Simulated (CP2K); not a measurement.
# C3H8O2 (dimethoxymethane) at 3 levels

Aim: a comparison of 3 runs (HF/3-21G, PM3, PM6) of C3H8O2 (dimethoxymethane). 

The results are computed with CP2K 2026.2.

4 further runs of the same task are left out: 3 that didn't finish, 1 set aside as unsound or not needed.

## (1) The molecule

The species is C3H8O2 (13 atoms), meant as a singlet with charge 0. SMILES: `COCOC`. The C3–H10 distance was set to 2.415 Å, away from the relaxed value. At this shape a bond of the SMILES string is far longer than usual.

Bond lengths: C1–O2 1.409 Å, O2–C3 1.392 Å, C3–O4 1.392 Å, O4–C5 1.409 Å, C1–H6 1.090 Å, C1–H7 1.098 Å, C1–H8 1.095 Å, C3–H9 1.098 Å, C5–H11 1.090 Å, C5–H12 1.098 Å, C5–H13 1.095 Å. Some angles: C1–O2–C3 113.2°, O2–C3–O4 113.9°, C3–O4–C5 113.2°, O2–C1–H6 107.2°, O2–C1–H7 110.9°, O2–C1–H8 111.8°, O2–C3–H9 110.9°, O4–C3–H9 105.4°, O4–C5–H11 107.2°, O4–C5–H12 110.9°.

## (2) A single-point energy at HF/3-21G (run 1)

Contents of gas.inp:

```
&GLOBAL
  PROJECT gas
  RUN_TYPE ENERGY
  PRINT_LEVEL MEDIUM
&END GLOBAL

&FORCE_EVAL
  METHOD Quickstep
  &DFT
    BASIS_SET_FILE_NAME ./3_21g.basis
    POTENTIAL_FILE_NAME POTENTIAL
    &QS
      METHOD GAPW
      EPS_DEFAULT 1.0E-10
    &END QS
    &MGRID
      CUTOFF 280
      REL_CUTOFF 50
      NGRIDS 4
    &END MGRID
    &POISSON
      PERIODIC NONE
      POISSON_SOLVER MULTIPOLE
    &END POISSON
    &SCF
      SCF_GUESS ATOMIC
      EPS_SCF 1.0E-07
      MAX_SCF 150
      ADDED_MOS 10
      &DIAGONALIZATION
        ALGORITHM STANDARD
      &END DIAGONALIZATION
      &MIXING
        METHOD DIRECT_P_MIXING
        ALPHA 0.4
      &END MIXING
    &END SCF
    &XC
      &XC_FUNCTIONAL NONE
      &END XC_FUNCTIONAL
      &HF
        FRACTION 1
        &SCREENING
          EPS_SCHWARZ 1.0E-10
        &END SCREENING
        &MEMORY
          MAX_MEMORY 1050
        &END MEMORY
      &END HF
    &END XC
    &PRINT
      &MOMENTS
        PERIODIC F
        REFERENCE COM
        MAX_MOMENT 1
      &END MOMENTS
      &MO ON
        ENERGIES T
        OCCUPATION_NUMBERS T
        NDIGITS 6
        &EACH
          QS_SCF 0
        &END EACH
        ADD_LAST NUMERIC
      &END MO
      &LOWDIN ON
      &END LOWDIN
      &HIRSHFELD OFF
      &END HIRSHFELD
    &END PRINT
  &END DFT
  &SUBSYS
    &CELL
      ABC 11.9 10.7 11.5
      PERIODIC NONE
    &END CELL
    &COORD
      C     -2.278119    -1.190327     1.304081
      O     -0.991519    -0.656327     1.093981
      C     -0.442319    -1.015827    -0.133119
      O     -1.099619    -0.463327    -1.228319
      C     -0.957319     0.935673    -1.313319
      H     -2.593319    -0.886427     2.301881
      H     -2.261219    -2.287227     1.252481
      H     -2.997219    -0.817427     0.567981
      H     -0.491919    -2.102427    -0.280219
      H      1.856200    -0.280600    -0.049300
      H     -1.467919     1.256273    -2.220919
      H      0.101581     1.219373    -1.378919
      H     -1.401319     1.441573    -0.450219
    &END COORD
    &TOPOLOGY
      &CENTER_COORDINATES
      &END CENTER_COORDINATES
    &END TOPOLOGY
    &KIND C
      BASIS_SET 3-21G
      POTENTIAL ALL
      LEBEDEV_GRID 194
      RADIAL_GRID 100
    &END KIND
    &KIND O
      BASIS_SET 3-21G
      POTENTIAL ALL
      LEBEDEV_GRID 194
      RADIAL_GRID 100
    &END KIND
    &KIND H
      BASIS_SET 3-21G
      POTENTIAL ALL
      LEBEDEV_GRID 194
      RADIAL_GRID 100
    &END KIND
  &END SUBSYS
&END FORCE_EVAL
```

Launch:

```console
$ OMP_NUM_THREADS=1 cp2k.psmp -i gas.inp -o gas.out
```

Log:

```text
CP2K| version string:                                       CP2K version 2026.2
[...]
 GLOBAL| Method name                                                        CP2K
[...]
 GLOBAL| Run type                                                         ENERGY
[...]
 DFT| Spin restricted Kohn-Sham (RKS) calculation                            RKS
 DFT| Multiplicity                                                             1
[...]
 DFT| Charge                                                                   0
[...]
 QS| Method:                                                                GAPW
[...]
 QS| Density cutoff [a.u.]:                                                140.0
[...]
 QS| Relative density cutoff [a.u.]:                                        25.0
[...]
                             - Atoms:                                         13
[...]
                             - Spherical basis functions:                     61
[...]
 Number of electrons:                                                         42
[...]
     1 P_Mix/Diag. 0.40E+00    1.3     0.61310147      -267.4934426628 -2.67E+02
[...]
    18 DIIS/Diag.  0.17E-06    0.6     0.00000008      -266.2689450987 -1.71E-13
  *** SCF run converged in    18 steps ***
[...]
  Overlap energy of the core charge distribution:               0.00000551773286
  Self energy of the core charge distribution:               -244.44227198384587
  Core Hamiltonian energy:                                    -30.18631655435277
  Hartree energy:                                              81.50580358844807
  Exchange-correlation energy:                                  0.00000000000000
  Hartree-Fock Exchange energy:                               -34.50854393600362
[...]
 ENERGY| Total FORCE_EVAL ( QS ) energy [hartree]           -266.268945098691461
[...]
```

Wall time 13 s (1 thread of Arm Neoverse N1, shared host); peak memory 0.66 GiB.

## (3) A single-point energy at PM3 (run 2)

Contents of molecule.xyz:

```xyz
13

C     -2.278119    -1.190327     1.304081
O     -0.991519    -0.656327     1.093981
C     -0.442319    -1.015827    -0.133119
O     -1.099619    -0.463327    -1.228319
C     -0.957319     0.935673    -1.313319
H     -2.593319    -0.886427     2.301881
H     -2.261219    -2.287227     1.252481
H     -2.997219    -0.817427     0.567981
H     -0.491919    -2.102427    -0.280219
H      1.856200    -0.280600    -0.049300
H     -1.467919     1.256273    -2.220919
H      0.101581     1.219373    -1.378919
H     -1.401319     1.441573    -0.450219
```

Contents of gas.inp:

```
&FORCE_EVAL
   METHOD QS
   &DFT
      &QS
         METHOD PM3
         EPS_DEFAULT 1.0E-10
         &SE
            &COULOMB
               CUTOFF [angstrom] 50
               RC_RANGE [angstrom] 0
            &END COULOMB
            &EXCHANGE
               CUTOFF [angstrom] 50
               RC_RANGE [angstrom] 0
            &END EXCHANGE
         &END SE
      &END QS
      ! isolated system
      &POISSON
         PERIODIC NONE
         POISSON_SOLVER ANALYTIC
      &END POISSON
      ! SCF settings
      &SCF
         SCF_GUESS ATOMIC
         EPS_SCF 1.0E-07
         MAX_SCF 50
         &OT
            MINIMIZER DIIS
            PRECONDITIONER FULL_ALL
         &END OT
         &OUTER_SCF
            EPS_SCF 1.0E-07
            MAX_SCF 10
         &END OUTER_SCF
      &END SCF
      &PRINT
         &MOMENTS
            PERIODIC F
            REFERENCE COM
            MAX_MOMENT 1
         &END MOMENTS
         &MO_CUBES
            NLUMO 5
            NHOMO -1
            WRITE_CUBE F
         &END MO_CUBES
         &HIRSHFELD OFF
         &END HIRSHFELD
      &END PRINT
   &END DFT
   ! structure
   &SUBSYS
      &CELL
         ABC 16.9 15.7 16.5
         PERIODIC NONE
      &END CELL
      &TOPOLOGY
         COORD_FILE_NAME molecule.xyz
         COORD_FILE_FORMAT XYZ
         &CENTER_COORDINATES
         &END CENTER_COORDINATES
      &END TOPOLOGY
   &END SUBSYS
&END FORCE_EVAL
&GLOBAL
   PROJECT_NAME gas
   RUN_TYPE ENERGY
   PRINT_LEVEL MEDIUM
&END GLOBAL
```

Launch:

```console
$ OMP_NUM_THREADS=1 cp2k.psmp -i gas.inp > gas.out 2>&1
```

Log:

```text
CP2K| version string:                                       CP2K version 2026.2
[...]
 GLOBAL| Method name                                                        CP2K
[...]
 GLOBAL| Run type                                                         ENERGY
[...]
                             - Atoms:                                         13
[...]
                             - Spherical basis functions:                     28
[...]
 Number of electrons:                                                         32
[...]
     1 OT DIIS     0.15E+00    0.0     0.37767390       -32.1072066520 -3.21E+01
[...]
    14 OT DIIS     0.15E+00    0.0     0.00000007       -38.8653577647 -4.18E-12
  *** SCF run converged in    14 steps ***
  Core-core repulsion energy [eV]:                           2679.47432990454217
  Core Hamiltonian energy [eV]:                             -1656.19613431367520
  Two-electron integral energy [eV]:                        -4161.71672889525689
  Electronic energy [eV]:                                   -3737.05449876130342
  Total energy [eV]:                                        -1057.58016885676147
  Atomic reference energy [eV]:                              1062.43250155912528
  Heat of formation [kcal/mol]:                               111.89745924476098
[...]
 SE_DIPOLE| Moment [Debye]          1.79029404       0.19010702       0.26626740
 SE_DIPOLE| Derivative [a.u.]       0.00000000       0.00000000       0.00000000
 *** WARNING in qs_scf_post_se.F:140 :: Printing of MO cube files not ***
 *** implemented for Semi-Empirical method.                           ***
 ENERGY| Total FORCE_EVAL ( QS ) energy [hartree]            -38.865357764667628
[...]
```

Run time: 1.1 s. Hardware: 1 thread of Arm Neoverse N1, shared host; peak memory 0.24 GiB.

## (4) The energy at PM6 (run 3)

Contents of molecule.inp:

```
&FORCE_EVAL
   METHOD QUICKSTEP
   &DFT
      ! Quickstep
      &QS
         METHOD PM6
         EPS_DEFAULT 1.0E-10
         &SE
            &COULOMB
               CUTOFF [angstrom] 50
               RC_RANGE [angstrom] 0
            &END COULOMB
            &EXCHANGE
               CUTOFF [angstrom] 50
               RC_RANGE [angstrom] 0
            &END EXCHANGE
         &END SE
      &END QS
      &POISSON
         PERIODIC NONE
         POISSON_SOLVER ANALYTIC
      &END POISSON
      ! self-consistent field
      &SCF
         SCF_GUESS ATOMIC
         EPS_SCF 1.0E-06
         MAX_SCF 50
         &OT
            MINIMIZER DIIS
            PRECONDITIONER FULL_ALL
         &END OT
         &OUTER_SCF
            EPS_SCF 1.0E-06
            MAX_SCF 5
         &END OUTER_SCF
      &END SCF
      ! extra output
      &PRINT
         &MOMENTS
            PERIODIC F
            REFERENCE COM
            MAX_MOMENT 1
         &END MOMENTS
         &MO_CUBES
            NLUMO 1
            NHOMO -1
            WRITE_CUBE F
         &END MO_CUBES
         &HIRSHFELD OFF
         &END HIRSHFELD
      &END PRINT
   &END DFT
   ! structure
   &SUBSYS
      ! box in angstrom
      &CELL
         ABC 12.9 11.7 12.5
         PERIODIC NONE
      &END CELL
      &COORD
         C      4.742391     5.082500     7.513600
         O      6.028990     5.616500     7.303500
         C      6.578190     5.257000     6.076400
         O      5.920891     5.809500     4.981200
         C      6.063190     7.208500     4.896200
         H      4.427190     5.386400     8.511400
         H      4.759291     3.985600     7.462000
         H      4.023290     5.455400     6.777500
         H      6.528590     4.170400     5.929300
         H      8.876710     5.992227     6.160219
         H      5.552590     7.529100     3.988600
         H      7.122091     7.492200     4.830600
         H      5.619190     7.714400     5.759300
      &END COORD
   &END SUBSYS
&END FORCE_EVAL
&GLOBAL
   PROJECT_NAME molecule
   RUN_TYPE ENERGY
   PRINT_LEVEL MEDIUM
&END GLOBAL
```

Launch:

```console
$ OMP_NUM_THREADS=1 cp2k.psmp -i molecule.inp -o molecule.out
```

Log:

```text
CP2K| version string:                                       CP2K version 2026.2
[...]
 GLOBAL| Method name                                                        CP2K
[...]
 GLOBAL| Run type                                                         ENERGY
[...]
                             - Atoms:                                         13
[...]
                             - Spherical basis functions:                     28
[...]
 Number of electrons:                                                         32
[...]
     1 OT DIIS     0.15E+00    0.0     0.35771996       -32.1101678953 -3.21E+01
[...]
     8 OT DIIS     0.15E+00    0.0     0.00000099       -38.7114425418 -9.02E-10
  *** SCF run converged in     8 steps ***
  Core-core repulsion energy [eV]:                           2657.05784853816886
  Core Hamiltonian energy [eV]:                             -1727.26571561284118
  Two-electron integral energy [eV]:                        -3966.36811114083275
  Electronic energy [eV]:                                   -3710.44977118325778
  Total energy [eV]:                                        -1053.39192264508847
  Atomic reference energy [eV]:                              1055.30660955912526
  Heat of formation [kcal/mol]:                                44.15373266254871
[...]
 SE_DIPOLE| Moment [Debye]         -0.61957498      -0.42576887       0.20907348
 SE_DIPOLE| Derivative [a.u.]       0.00000000       0.00000000       0.00000000
 *** WARNING in qs_scf_post_se.F:140 :: Printing of MO cube files not ***
 *** implemented for Semi-Empirical method.                           ***
 ENERGY| Total FORCE_EVAL ( QS ) energy [hartree]            -38.711442541768591
[...]
```

It took 1 s on 1 thread of Arm Neoverse N1, shared host; peak memory 0.24 GiB.

## (5) The series

```csv
run,level,scheme,iteration cap,energy (Eh),dipole moment (D),wall time
1,HF/3-21G,GAPW,150,-266.268945,3.00,13 s
2,PM3,–,50,-38.865358,1.82,1.1 s
3,PM6,–,50,-38.711443,0.78,1 s
```

## (6) Results

| quantity | value |
| --- | --- |
| run 3: total energy | -38.71144 Eh |
| run 3: dipole moment | 0.78 D |
| run 3: heat of formation | 44.2 kcal/mol |

What this shows: The dipole moment (its size) runs from 0.78 D (PM6) to 3.00 D (HF/3-21G). The two ends differ in method and basis and Hamiltonian. The two dipoles point in opposite directions. In runs 1, 2, 3 a closed-shell determinant meets a far-stretched bond, which it describes badly. Force-field and semi-empirical energies have zeros of their own, so their totals don't compare. All runs together took 15 s, the longest 13 s.
